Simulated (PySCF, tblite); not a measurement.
# C₂H₃O radical: changes of charge

Wanted: changes of charge for C₂H₃O radical (`[CH2]C=O`).

Programs: tblite 0.8.0 and PySCF 2.14.0, with routines of our own; each step states its level. All values are computed. Atoms count from 0.

### 1 The system as given

6 atoms, charge 0, multiplicity 2; geometry from: start built from the parent or by distance geometry.

### 2 Optimising the geometry with GFN2-xTB

What the job is given:

```
{"job": {"kind": "relax", "xc": "GFN2-xTB", "basis": "xTB"}, "charge": 0, "multiplicity": 2}
C     -0.733700    -0.169000    -0.248100
C      0.683500     0.075100    -0.049200
O      1.474900    -0.850300    -0.239400
H     -1.191700    -0.858800     0.428800
H     -1.295800     0.799400    -0.241400
H      1.069100     1.007600     0.306200
```

Command:

```console
OMP_NUM_THREADS=1 python redox_run.py task.json out
```

This one command runs all jobs of the session in turn.

What it wrote:

```text
step      E/eV     max force
  0    -265.23927    3.812
  1    -265.47066    2.608
  2    -265.57456    1.428
  3    -265.66028    0.963
  4    -265.72823    0.514
  5    -265.73823    0.371
  6    -265.75629    0.612
  7    -265.77359    0.697
  8    -265.79520    0.386
  9    -265.80186    0.324
 10    -265.80679    0.288
 11    -265.81400    0.350
 12    -265.82345    0.497
 13    -265.83413    0.489
 14    -265.84568    0.378
 15    -265.85562    0.332
 16    -265.86073    0.309
 17    -265.86402    0.139
 18    -265.86535    0.135
 19    -265.86582    0.079
 20    -265.86604    0.052
 21    -265.86616    0.043
 22    -265.86624    0.029
 23    -265.86632    0.026
 24    -265.86638    0.024
 25    -265.86641    0.020
 26    -265.86644    0.017
 27    -265.86647    0.020
 28    -265.86648    0.013
 29    -265.86649    0.005
```

Step by step:

| step | energy from step 0 (eV) | largest force (eV/Å) |
| --- | --- | --- |
| 0 | 0.0000 | 3.8120 |
| 1 | -0.2314 | 2.6083 |
| 2 | -0.3353 | 1.4279 |
| 3 | -0.4210 | 0.9627 |
| 4 | -0.4890 | 0.5141 |
| 5 | -0.4990 | 0.3706 |
| 6 | -0.5170 | 0.6123 |
| 7 | -0.5343 | 0.6972 |
| 8 | -0.5559 | 0.3865 |
| 9 | -0.5626 | 0.3243 |
| 10 | -0.5675 | 0.2876 |
| 11 | -0.5747 | 0.3504 |
| 12 | -0.5842 | 0.4975 |
| 13 | -0.5949 | 0.4888 |
| 14 | -0.6064 | 0.3780 |
| 15 | -0.6164 | 0.3322 |
| 16 | -0.6215 | 0.3089 |
| 17 | -0.6248 | 0.1390 |
| 18 | -0.6261 | 0.1349 |
| 19 | -0.6266 | 0.0785 |
| 20 | -0.6268 | 0.0515 |
| 21 | -0.6269 | 0.0426 |
| 22 | -0.6270 | 0.0289 |
| 23 | -0.6270 | 0.0260 |
| 24 | -0.6271 | 0.0235 |
| 25 | -0.6271 | 0.0201 |
| 26 | -0.6272 | 0.0172 |
| 27 | -0.6272 | 0.0196 |
| 28 | -0.6272 | 0.0126 |
| 29 | -0.6272 | 0.0046 |

Distances of close pairs at the start and the end, largest changes first:

| bond | before (Å) | after (Å) | change (Å) |
| --- | --- | --- | --- |
| C0–H4 | 1.120 | 1.075 | -0.045 |
| C0–C1 | 1.452 | 1.410 | -0.041 |
| C1–H5 | 1.070 | 1.105 | +0.035 |
| C0–H3 | 1.069 | 1.077 | +0.007 |
| C1–O2 | 1.232 | 1.227 | -0.006 |

The final coordinates are the input of the step that follows.

### 3 Vibrational analysis with GFN2-xTB

What the job is given:

```
{"job": {"kind": "ir", "xc": "GFN2-xTB", "basis": "xTB"}, "charge": 0, "multiplicity": 2}
C     -0.715852    -0.041507     0.006962
C      0.691256     0.052388    -0.019606
O      1.451111    -0.910286     0.000259
H     -1.183873    -1.010761     0.043154
H     -1.336083     0.836099    -0.011811
H      1.099686     1.078048    -0.062106
```

What it wrote:

```text
mode    cm-1     km/mol
  1     225.2     66.45
  2     419.8      9.84
  3     490.4      8.09
  4     884.8      7.99
  5     971.9      6.71
  6    1166.9      8.40
  7    1348.7      1.05
  8    1399.7      7.22
  9    1556.6    116.58
 10    2799.8    106.12
 11    3103.4      0.27
 12    3160.3      7.92
ZPE 104.837  H(298)-E 117.856  G(298)-E 38.402 kJ/mol  S 266.49 J/(mol K)
```

The strongest bands and the atoms that carry them (share of the mass-weighted mode):

| cm⁻¹ | km/mol | atoms |
| --- | --- | --- |
| 225 | 66.5 | H3 66 %, H5 24 % |
| 420 | 9.8 | H4 76 %, C1 13 % |
| 490 | 8.1 | O2 29 %, H3 23 %, C1 22 %, C0 12 % |
| 885 | 8.0 | H5 41 %, C1 30 %, C0 13 % |
| 1167 | 8.4 | C1 42 %, C0 27 %, H3 21 % |
| 1557 | 116.6 | C1 59 %, O2 39 % |
| 2800 | 106.1 | H5 94 % |
| 3160 | 7.9 | H4 57 %, H3 33 %, C0 10 % |

### 4 Relaxing the molecule at PBE0-D3(BJ)/ma-def2-SVP

Settings changed since step 3:

```diff
@@ -1,2 +1,2 @@
-{"job": {"kind": "ir", "xc": "GFN2-xTB", "basis": "xTB"}, "charge": 0, "multiplicity": 2}
+{"job": {"xc": "PBE0", "basis": "ma-def2-SVP", "d3": "d3bj", "grid": 1, "kind": "geom"}, "charge": 0, "multiplicity": 2}
 C     -0.715852    -0.041507     0.006962
```

What it wrote:

```text
step   0  E = -152.88973651  max force = 0.011170
step   1  E = -152.89050840  max force = 0.001467
step   2  E = -152.89050999  max force = 0.000768
step   3  E = -152.89052251  max force = 0.000767
step   4  E = -152.89052961  max force = 0.001142
step   5  E = -152.89052016  max force = 0.001173
step   6  E = -152.89052447  max force = 0.001062
step   7  E = -152.89053072  max force = 0.000756
step   8  E = -152.89053677  max force = 0.000545
step   9  E = -152.89054209  max force = 0.000360
optimisation converged
```

Wall time 11 s (1 thread of Intel Xeon Platinum 8559C, shared host).

The steps of the relaxation:

| step | energy from step 0 (eV) | largest force component (eV/Å) |
| --- | --- | --- |
| 0 | 0.0000 | 0.5744 |
| 1 | -0.0210 | 0.0754 |
| 2 | -0.0210 | 0.0395 |
| 3 | -0.0214 | 0.0394 |
| 4 | -0.0216 | 0.0587 |
| 5 | -0.0213 | 0.0603 |
| 6 | -0.0214 | 0.0546 |
| 7 | -0.0216 | 0.0389 |
| 8 | -0.0218 | 0.0280 |
| 9 | -0.0219 | 0.0185 |

Close pairs (by a distance rule), those that changed most:

| bond | before (Å) | after (Å) | change (Å) |
| --- | --- | --- | --- |
| C0–H4 | 1.075 | 1.093 | +0.018 |
| C0–C1 | 1.410 | 1.428 | +0.017 |
| C0–H3 | 1.077 | 1.093 | +0.016 |
| C1–H5 | 1.105 | 1.116 | +0.011 |
| C1–O2 | 1.227 | 1.228 | +0.001 |

The next job starts from the end point, and lists it.

| at the end point | value |
| --- | --- |
| point group (found at 0.08 Å tolerance) | Cs |
| rotational constants (GHz, main isotopes) | 67.015, 11.447, 9.777 |
| dipole moment (D) | 3.10 |
| ⟨S²⟩ | 0.772 |

### 5 Harmonic vibrations (C₂H₃O radical): PBE0-D3(BJ)/ma-def2-SVP

What the job is given:

```
{"job": {"xc": "PBE0", "basis": "ma-def2-SVP", "d3": "d3bj", "grid": 2, "kind": "hessian"}, "charge": 0, "multiplicity": 2}
C     -0.706464    -0.157412     0.017693
C      0.682183     0.169755    -0.035795
O      1.571981    -0.676201    -0.035828
H     -1.007788    -1.206996     0.073159
H     -1.470906     0.623635     0.013218
H      0.942223     1.253811    -0.076491
```

What it wrote:

```text
coarse grid: 5120 points
cycle   1  E = -152.7485191944  dE =  3.045e-01  |g| = 4.932e-01  |ddm| = 1.781e+00
cycle   2  E = -151.6935405481  dE =  1.055e+00  |g| = 1.503e+00  |ddm| = 1.849e+00
cycle   3  E = -152.8490350835  dE = -1.155e+00  |g| = 1.334e-01  |ddm| = 1.592e+00
cycle   4  E = -152.8589573935  dE = -9.922e-03  |g| = 7.481e-02  |ddm| = 2.177e-01
cycle   5  E = -152.8620802809  dE = -3.123e-03  |g| = 1.579e-02  |ddm| = 7.204e-02
cycle   6  E = -152.8623830995  dE = -3.028e-04  |g| = 8.564e-03  |ddm| = 3.130e-02
cycle   7  E = -152.8624910639  dE = -1.080e-04  |g| = 3.896e-03  |ddm| = 2.027e-02
cycle   8  E = -152.8625173357  dE = -2.627e-05  |g| = 1.467e-03  |ddm| = 9.228e-03
cycle   9  E = -152.8625220384  dE = -4.703e-06  |g| = 6.052e-04  |ddm| = 4.744e-03
final grid: 49744 points
cycle  10  E = -152.8905166254  dE = -4.049e-07  |g| = 6.258e-03  |ddm| = 1.041e-02
cycle  11  E = -152.8904661168  dE =  5.051e-05  |g| = 1.287e-02  |ddm| = 1.445e-02
cycle  12  E = -152.8905330197  dE = -6.690e-05  |g| = 5.305e-04  |ddm| = 1.048e-02
cycle  13  E = -152.8905332136  dE = -1.939e-07  |g| = 1.543e-04  |ddm| = 6.384e-04
cycle  14  E = -152.8905332871  dE = -7.351e-08  |g| = 9.801e-05  |ddm| = 4.858e-04
cycle  15  E = -152.8905333060  dE = -1.897e-08  |g| = 1.656e-05  |ddm| = 3.510e-04
cycle  16  E = -152.8905333065  dE = -4.731e-10  |g| = 8.716e-06  |ddm| = 5.352e-05
cycle  17  E = -152.8905333066  dE = -6.094e-11  |g| = 3.126e-06  |ddm| = 1.314e-05
converged SCF energy = -152.8905333066

mode    cm-1
  1     438.3
  2     507.0
  3     740.8
  4     973.5
  5     977.4
  6    1167.2
  7    1388.3
  8    1461.6
  9    1618.1
 10    2979.6
 11    3169.5
 12    3300.4
ZPE 111.982  H(298)-E 123.753  G(298)-E 46.504 kJ/mol  S 259.10 J/(mol K)
```

Run time: 37 s. Hardware: 1 thread of Intel Xeon Platinum 8559C, shared host; peak memory 0.97 GiB.

Zero-point energy 111.98 kJ/mol (xTB gave 104.84).

### 6 Single point (C₂H₃O radical): wB97X-D3(BJ)/ma-def2-TZVP

Geometry: PBE0-D3(BJ)/ma-def2-SVP.

What the job is given:

```
{"job": {"kind": "sp", "xc": "wB97X", "basis": "ma-def2-TZVP", "d3": "d3bj", "grid": 2}, "charge": 0, "multiplicity": 2}
C     -0.706464    -0.157412     0.017693
C      0.682183     0.169755    -0.035795
O      1.571981    -0.676201    -0.035828
H     -1.007788    -1.206996     0.073159
H     -1.470906     0.623635     0.013218
H      0.942223     1.253811    -0.076491
```

What it wrote:

```text
coarse grid: 5120 points
cycle   1  E = -153.1369729311  dE =  3.630e-01  |g| = 5.697e-01  |ddm| = 1.206e+00
cycle   2  E = -152.9770047768  dE =  1.600e-01  |g| = 9.100e-01  |ddm| = 9.408e-01
cycle   3  E = -153.2807390160  dE = -3.037e-01  |g| = 3.799e-02  |ddm| = 5.699e-01
cycle   4  E = -153.2824818949  dE = -1.743e-03  |g| = 1.969e-02  |ddm| = 5.086e-02
cycle   5  E = -153.2830795313  dE = -5.976e-04  |g| = 9.650e-03  |ddm| = 3.002e-02
cycle   6  E = -153.2833027252  dE = -2.232e-04  |g| = 4.762e-03  |ddm| = 1.980e-02
cycle   7  E = -153.2833613921  dE = -5.867e-05  |g| = 1.915e-03  |ddm| = 1.144e-02
cycle   8  E = -153.2833738400  dE = -1.245e-05  |g| = 9.603e-04  |ddm| = 4.283e-03
cycle   9  E = -153.2833781182  dE = -4.278e-06  |g| = 4.536e-04  |ddm| = 3.052e-03
final grid: 49744 points
cycle  10  E = -153.2797284703  dE = -1.814e-05  |g| = 2.622e-03  |ddm| = 1.444e-02
cycle  11  E = -153.2797271765  dE =  1.294e-06  |g| = 3.325e-03  |ddm| = 2.620e-03
cycle  12  E = -153.2797308594  dE = -3.683e-06  |g| = 1.920e-04  |ddm| = 1.650e-03
cycle  13  E = -153.2797309162  dE = -5.675e-08  |g| = 8.704e-05  |ddm| = 2.655e-04
cycle  14  E = -153.2797309388  dE = -2.262e-08  |g| = 5.466e-05  |ddm| = 1.690e-04
cycle  15  E = -153.2797309505  dE = -1.174e-08  |g| = 2.563e-05  |ddm| = 1.460e-04
cycle  16  E = -153.2797309536  dE = -3.125e-09  |g| = 7.623e-06  |ddm| = 9.778e-05
converged SCF energy = -153.2797309536
```

Wall time 3.3 s (1 thread of Intel Xeon Platinum 8559C, shared host).

### 7 Single point (C2H3O−): wB97X-D3(BJ)/ma-def2-TZVP

Geometry: PBE0-D3(BJ)/ma-def2-SVP, that of another charge or spin state.

What the job is given:

```
{"job": {"kind": "sp", "xc": "wB97X", "basis": "ma-def2-TZVP", "d3": "d3bj", "grid": 2}, "charge": -1, "multiplicity": 1}
C     -0.706464    -0.157412     0.017693
C      0.682183     0.169755    -0.035795
O      1.571981    -0.676201    -0.035828
H     -1.007788    -1.206996     0.073159
H     -1.470906     0.623635     0.013218
H      0.942223     1.253811    -0.076491
```

What it wrote:

```text
coarse grid: 5120 points
cycle   1  E = -153.1828473964  dE =  3.171e-01  |g| = 8.555e-01  |ddm| = 1.724e+00
cycle   2  E = -153.0400277690  dE =  1.428e-01  |g| = 1.277e+00  |ddm| = 2.481e+00
cycle   3  E = -153.3398813139  dE = -2.999e-01  |g| = 9.864e-02  |ddm| = 1.815e+00
cycle   4  E = -153.3420529974  dE = -2.172e-03  |g| = 4.943e-02  |ddm| = 1.037e-01
cycle   5  E = -153.3427511009  dE = -6.981e-04  |g| = 8.819e-03  |ddm| = 5.093e-02
cycle   6  E = -153.3428253644  dE = -7.426e-05  |g| = 4.330e-03  |ddm| = 2.570e-02
cycle   7  E = -153.3428437745  dE = -1.841e-05  |g| = 1.719e-03  |ddm| = 1.407e-02
cycle   8  E = -153.3428481199  dE = -4.345e-06  |g| = 4.351e-04  |ddm| = 8.677e-03
final grid: 49744 points
cycle   9  E = -153.3393437154  dE = -1.741e-05  |g| = 3.956e-03  |ddm| = 2.103e-02
cycle  10  E = -153.3393420088  dE =  1.707e-06  |g| = 5.078e-03  |ddm| = 4.601e-03
cycle  11  E = -153.3393463361  dE = -4.327e-06  |g| = 2.543e-04  |ddm| = 3.200e-03
cycle  12  E = -153.3393463559  dE = -1.982e-08  |g| = 9.602e-05  |ddm| = 4.917e-04
cycle  13  E = -153.3393463590  dE = -3.116e-09  |g| = 2.718e-05  |ddm| = 1.909e-04
converged SCF energy = -153.3393463590
```

Run time: 1.6 s. Hardware: 1 thread of Intel Xeon Platinum 8559C, shared host.

### 8 Relaxing the molecule with GFN2-xTB

This step treats C2H3O−, `C=C[O-]`.

What the job is given:

```
{"job": {"kind": "relax", "xc": "GFN2-xTB", "basis": "xTB"}, "charge": -1, "multiplicity": 1}
C     -0.690200    -0.163500     0.012400
C      0.671500     0.178400    -0.058800
O      1.589400    -0.683800    -0.032600
H     -1.010300    -1.192400     0.052600
H     -1.474100     0.619800     0.024600
H      0.931200     1.252100    -0.085300
```

What it wrote:

```text
step      E/eV     max force
  0    -272.55813    3.298
  1    -272.64276    1.681
  2    -272.67148    0.378
  3    -272.67716    0.302
  4    -272.68221    0.219
  5    -272.68495    0.237
  6    -272.68737    0.169
  7    -272.68890    0.129
  8    -272.69102    0.146
  9    -272.69245    0.115
 10    -272.69318    0.061
 11    -272.69337    0.031
 12    -272.69342    0.018
 13    -272.69344    0.013
 14    -272.69346    0.010
```

Relaxation path:

| step | energy from step 0 (eV) | largest force (eV/Å) |
| --- | --- | --- |
| 0 | 0.0000 | 3.2978 |
| 1 | -0.0846 | 1.6815 |
| 2 | -0.1133 | 0.3778 |
| 3 | -0.1190 | 0.3020 |
| 4 | -0.1241 | 0.2187 |
| 5 | -0.1268 | 0.2368 |
| 6 | -0.1292 | 0.1691 |
| 7 | -0.1308 | 0.1290 |
| 8 | -0.1329 | 0.1464 |
| 9 | -0.1343 | 0.1151 |
| 10 | -0.1350 | 0.0606 |
| 11 | -0.1352 | 0.0310 |
| 12 | -0.1353 | 0.0177 |
| 13 | -0.1353 | 0.0135 |
| 14 | -0.1353 | 0.0101 |

Close pairs (by a distance rule), those that changed most:

| bond | before (Å) | after (Å) | change (Å) |
| --- | --- | --- | --- |
| C0–C1 | 1.406 | 1.353 | -0.052 |
| C1–H5 | 1.105 | 1.140 | +0.035 |
| C0–H4 | 1.108 | 1.083 | -0.025 |
| C0–H3 | 1.078 | 1.082 | +0.003 |
| C1–O2 | 1.260 | 1.263 | +0.003 |

The final coordinates are the input of the step that follows.

### 9 Infrared spectrum with GFN2-xTB

What the job is given:

```
{"job": {"kind": "ir", "xc": "GFN2-xTB", "basis": "xTB"}, "charge": -1, "multiplicity": 1}
C     -0.676320    -0.156216     0.012609
C      0.646935     0.122941    -0.039517
O      1.641461    -0.655265    -0.047225
H     -1.045099    -1.172121     0.056750
H     -1.420257     0.631355     0.012688
H      0.870753     1.239879    -0.082497
```

What it wrote:

```text
mode    cm-1     km/mol
  1     511.7     11.12
  2     540.6     45.24
  3     665.3     17.29
  4     972.9     10.46
  5    1010.1     12.69
  6    1242.0     84.36
  7    1394.7      7.56
  8    1454.5    106.96
  9    1720.1    559.93
 10    2357.1    647.50
 11    2993.7    207.36
 12    3027.9    197.04
ZPE 107.010  H(298)-E 118.619  G(298)-E 43.473 kJ/mol  S 252.04 J/(mol K)
```

The strongest bands and the atoms that carry them (share of the mass-weighted mode):

| cm⁻¹ | km/mol | atoms |
| --- | --- | --- |
| 541 | 45.2 | H4 38 %, H3 30 %, C0 25 % |
| 665 | 17.3 | H4 46 %, C1 25 %, H3 20 % |
| 1242 | 84.4 | C1 36 %, H3 20 %, C0 19 %, O2 19 % |
| 1454 | 107.0 | H4 42 %, H3 31 %, C0 11 % |
| 1720 | 559.9 | C1 62 %, C0 21 % |
| 2357 | 647.5 | H5 94 % |
| 2994 | 207.4 | H4 93 % |
| 3028 | 197.0 | H3 92 % |

### 10 Relaxing the molecule at PBE0-D3(BJ)/ma-def2-SVP

This step treats C2H3O−, `C=C[O-]`.

Settings changed since step 9:

```diff
@@ -1,2 +1,2 @@
-{"job": {"kind": "ir", "xc": "GFN2-xTB", "basis": "xTB"}, "charge": -1, "multiplicity": 1}
+{"job": {"xc": "PBE0", "basis": "ma-def2-SVP", "d3": "d3bj", "grid": 1, "kind": "geom"}, "charge": -1, "multiplicity": 1}
 C     -0.676320    -0.156216     0.012609
```

What it wrote:

```text
step   0  E = -152.95281178  max force = 0.030333
step   1  E = -152.95415566  max force = 0.002722
step   2  E = -152.95417186  max force = 0.000854
step   3  E = -152.95417783  max force = 0.000639
step   4  E = -152.95416268  max force = 0.005291
step   5  E = -152.95418418  max force = 0.003471
step   6  E = -152.95420481  max force = 0.000424
step   7  E = -152.95420636  max force = 0.000345
optimisation converged
```

Wall time 5.6 s (1 thread of Intel Xeon Platinum 8559C, shared host).

Along the way:

| step | energy from step 0 (eV) | largest force component (eV/Å) |
| --- | --- | --- |
| 0 | 0.0000 | 1.5598 |
| 1 | -0.0366 | 0.1400 |
| 2 | -0.0370 | 0.0439 |
| 3 | -0.0372 | 0.0329 |
| 4 | -0.0368 | 0.2721 |
| 5 | -0.0373 | 0.1785 |
| 6 | -0.0379 | 0.0218 |
| 7 | -0.0379 | 0.0177 |

Distances of close pairs at the start and the end, largest changes first:

| bond | before (Å) | after (Å) | change (Å) |
| --- | --- | --- | --- |
| C0–C1 | 1.353 | 1.387 | +0.033 |
| C0–H3 | 1.082 | 1.097 | +0.016 |
| C0–H4 | 1.083 | 1.095 | +0.012 |
| C1–H5 | 1.140 | 1.136 | -0.004 |
| C1–O2 | 1.263 | 1.260 | -0.003 |

The next job starts from the end point, and lists it.

| at the end point | value |
| --- | --- |
| point group (found at 0.08 Å tolerance) | Cs |
| rotational constants (GHz, main isotopes) | 75.270, 10.850, 9.483 |

### 11 Harmonic vibrations (C2H3O−, C=C[O-]): PBE0-D3(BJ)/ma-def2-SVP

What the job is given:

```
{"job": {"xc": "PBE0", "basis": "ma-def2-SVP", "d3": "d3bj", "grid": 2, "kind": "hessian"}, "charge": -1, "multiplicity": 1}
C     -0.710213    -0.051817     0.017225
C      0.673264     0.019027    -0.043700
O      1.538564    -0.896497    -0.056118
H     -1.229734    -1.017206     0.064165
H     -1.306357     0.867166     0.017158
H      1.054360     1.088342    -0.088888
```

What it wrote:

```text
coarse grid: 5120 points
cycle   1  E = -152.7688445733  dE =  2.635e-01  |g| = 8.050e-01  |ddm| = 2.572e+00
cycle   2  E = -150.7819004142  dE =  1.987e+00  |g| = 2.570e+00  |ddm| = 3.771e+02
cycle   3  E = -152.8861760125  dE = -2.104e+00  |g| = 3.600e-01  |ddm| = 3.772e+02
cycle   4  E = -152.9143384225  dE = -2.816e-02  |g| = 2.168e-01  |ddm| = 6.345e-01
cycle   5  E = -152.9265992480  dE = -1.226e-02  |g| = 1.771e-02  |ddm| = 3.050e-01
cycle   6  E = -152.9266912174  dE = -9.197e-05  |g| = 5.124e-03  |ddm| = 7.651e-02
cycle   7  E = -152.9266977856  dE = -6.568e-06  |g| = 1.602e-03  |ddm| = 1.810e-02
final grid: 49744 points
cycle   8  E = -152.9541634930  dE =  8.748e-06  |g| = 1.136e-02  |ddm| = 2.283e-02
cycle   9  E = -152.9540779127  dE =  8.558e-05  |g| = 2.323e-02  |ddm| = 2.918e-02
cycle  10  E = -152.9541895178  dE = -1.116e-04  |g| = 1.722e-03  |ddm| = 2.153e-02
cycle  11  E = -152.9541903199  dE = -8.021e-07  |g| = 1.358e-04  |ddm| = 1.971e-03
cycle  12  E = -152.9541903232  dE = -3.230e-09  |g| = 6.237e-05  |ddm| = 2.469e-04
cycle  13  E = -152.9541903242  dE = -1.024e-09  |g| = 1.566e-05  |ddm| = 8.744e-05
cycle  14  E = -152.9541903243  dE = -7.850e-11  |g| = 1.055e-06  |ddm| = 3.474e-05
converged SCF energy = -152.9541903243

mode    cm-1
  1     509.2
  2     531.1
  3     695.4
  4     983.2
  5     989.8
  6    1228.0
  7    1355.2
  8    1441.0
  9    1668.3
 10    2716.5
 11    3119.9
 12    3220.4
ZPE 110.403  H(298)-E 122.010  G(298)-E 46.793 kJ/mol  S 252.28 J/(mol K)
```

Run time: 19 s. Hardware: 1 thread of Intel Xeon Platinum 8559C, shared host; peak memory 0.98 GiB.

Zero-point energy 110.40 kJ/mol (xTB gave 107.01).

### 12 Single point (C2H3O radical): wB97X-D3(BJ)/ma-def2-TZVP

Geometry: PBE0-D3(BJ)/ma-def2-SVP, that of another charge or spin state.

What the job is given:

```
{"job": {"kind": "sp", "xc": "wB97X", "basis": "ma-def2-TZVP", "d3": "d3bj", "grid": 2}, "charge": 0, "multiplicity": 2}
C     -0.710213    -0.051817     0.017225
C      0.673264     0.019027    -0.043700
O      1.538564    -0.896497    -0.056118
H     -1.229734    -1.017206     0.064165
H     -1.306357     0.867166     0.017158
H      1.054360     1.088342    -0.088888
```

What it wrote:

```text
coarse grid: 5120 points
cycle   1  E = -153.1261830772  dE =  3.507e-01  |g| = 5.737e-01  |ddm| = 1.207e+00
cycle   2  E = -152.9317445762  dE =  1.944e-01  |g| = 9.576e-01  |ddm| = 1.027e+00
cycle   3  E = -153.2754482981  dE = -3.437e-01  |g| = 4.185e-02  |ddm| = 6.345e-01
cycle   4  E = -153.2775307873  dE = -2.082e-03  |g| = 2.349e-02  |ddm| = 5.502e-02
cycle   5  E = -153.2783353479  dE = -8.046e-04  |g| = 1.240e-02  |ddm| = 3.380e-02
cycle   6  E = -153.2787058175  dE = -3.705e-04  |g| = 6.392e-03  |ddm| = 2.478e-02
cycle   7  E = -153.2788377175  dE = -1.319e-04  |g| = 2.605e-03  |ddm| = 1.852e-02
cycle   8  E = -153.2788633106  dE = -2.559e-05  |g| = 1.271e-03  |ddm| = 6.702e-03
cycle   9  E = -153.2788709337  dE = -7.623e-06  |g| = 5.276e-04  |ddm| = 4.331e-03
final grid: 49744 points
cycle  10  E = -153.2747956709  dE = -1.741e-05  |g| = 2.688e-03  |ddm| = 1.649e-02
cycle  11  E = -153.2747941362  dE =  1.535e-06  |g| = 3.466e-03  |ddm| = 2.838e-03
cycle  12  E = -153.2747981889  dE = -4.053e-06  |g| = 1.858e-04  |ddm| = 1.784e-03
cycle  13  E = -153.2747982462  dE = -5.733e-08  |g| = 8.669e-05  |ddm| = 2.791e-04
cycle  14  E = -153.2747982713  dE = -2.510e-08  |g| = 5.029e-05  |ddm| = 2.003e-04
cycle  15  E = -153.2747982830  dE = -1.167e-08  |g| = 2.504e-05  |ddm| = 1.583e-04
cycle  16  E = -153.2747982855  dE = -2.523e-09  |g| = 8.560e-06  |ddm| = 8.650e-05
converged SCF energy = -153.2747982855
```

Wall time 3.3 s (1 thread of Intel Xeon Platinum 8559C, shared host).

(Continued in part 2 of 2.)
